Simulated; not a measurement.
We consider rutile PbO2, described by rVV10 (plane waves, PAW).

Run with plane-wave cutoff 520 eV, 12×12×16 k mesh (along the axes of the cell as run), Fermi–Dirac smearing 0.05 eV, scalar-relativistic PAW data made under PBE.

Properties against volume:

Shape and atoms are relaxed at each volume.

| V (Å³/atom) | P (GPa) | direct gap at Γ (eV) | c (Å) | a (Å) |
|---|---|---|---|---|
| 14.350 | 5.05 | 0.625 | 3.480 | 4.974 |
| 14.649 | 2.36 | 0.616 | 3.486 | 5.021 |
| 14.948 | 0.00 | 0.608 | 3.492 | 5.068 |
| 15.247 | -2.08 | 0.599 | 3.498 | 5.114 |
| 15.546 | -3.90 | 0.591 | 3.503 | 5.160 |

The direct gap at Γ is not the fundamental gap: away from Γ the bands come within 0.01 eV on the SCF mesh at the equilibrium volume. That is less than the smearing and too little for this mesh to tell from zero, so rVV10 may well give a semimetal here.

Note: the bulk modulus comes from volumes at which shape and atoms were relaxed.

Spin–orbit coupling is not included; it can change the bands where they nearly touch.

The program is a quantum-chemistry and plane-wave code.
